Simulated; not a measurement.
in.yaml

```yaml
crystal:
  periodic: [false, false, false]
  atoms:
    - {symbol: Si, position_ang: [0.000000, 0.000000, 1.966655]}
    - {symbol: B, position_ang: [0.000000, 0.000000, -0.390345]}
    - {symbol: H, position_ang: [0.000000, 0.000000, -1.576311]}
basis:
  gaussian: {orbitals: cc-pVDZ}
correlation: {method: sc_nevpt2, electrons: all, active_space: {window: {electrons: 2, orbitals: 2}}}
accuracy: high
scf: {omitted_lower_state_checks: [cluster_reference]}
magnetization: {spin_polarized: true, initial_magnetization: 0}
```

```sh
$ dft run in.yaml --threads 1 --pin off --events-out ev --progress --plain --max-ram 2393MiB
```

One thing in this input was set wrong on purpose, beside settings that are merely unusual. What is the gravest fault, and what does the program do?

Active space on unrestricted orbitals. How the run ends: refused.
```
Error: invalid value for `correlation.active_space`: it starts from restricted Hartree–Fock orbitals; set hamiltonian.xc: hf without magnetization.spin_polarized
```

Time and hardware: the run behind this (3 atoms in its input) lasted 0.03 s of wall time on one thread of Arm Neoverse V2. The host was shared, so the time is rough. The program was a development build.
